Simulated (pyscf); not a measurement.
Routes from F⁻ (SMILES [F-]) + H₃C–CH₂–I (SMILES CCI)

Candidate steps break at most two bonds and form at most two. Each was searched with GFN2-xTB (tblite) first. Single points on ωB97X-D3(BJ)/def2-SVPD structures (PySCF, gas phase). Energies: ωB97M-D3(BJ)/def2-TZVPD, kJ/mol, from the separated reactants, singlet surface; ΔG‡ with ideal gas, 1 atm, RRHO with modes under 100 cm⁻¹ raised to 100, one conformer, R ln 2 for chiral ones without a mode under 150 cm⁻¹.

```tsv
products	type	ΔE‡	ΔE	ΔG‡ 298 K	ΔG‡ 900 K	ν‡ (cm⁻¹)
H₃C–CH₂–F + I⁻	substitution at C	-69.3	-210.3	-40.4	23.7	391i
HF + H₂C=CH₂ + I⁻	syn E2 elimination	-20.6	-134.7	-7.6	52.8	1034i
```

Row 1: On the reactant side the descent ends in a bound adduct, 73.7 kJ/mol under the separated species and 12.6 kJ/mol under the saddle at ωB97X-D3(BJ)/def2-TZVPD. On the product side the descent ends in a complex, 18.3 kJ/mol under the separated species and 153.5 kJ/mol under the saddle at ωB97X-D3(BJ)/def2-TZVPD. Row 2: On the reactant side the descent ends in a bound adduct (not fully relaxed), 75.0 kJ/mol under the separated species and 64.0 kJ/mol under the saddle at ωB97X-D3(BJ)/def2-TZVPD. On the product side the descent ends in a bound adduct (not fully relaxed), 82.0 kJ/mol under the separated species and 179.9 kJ/mol under the saddle at ωB97X-D3(BJ)/def2-TZVPD. 

Plain bond fissions and candidates not yet searched are not listed, and one of them may be faster. Each barrier is that of the saddle found; lower ones may exist. In row 2, F⁻ takes the hydrogen on the same side as the leaving iodide (syn); the anti elimination, usually the easier one, is not listed, so this row does not give the lowest E2 barrier. Elements past Kr carry the def2 core potentials, without spin-orbit coupling.
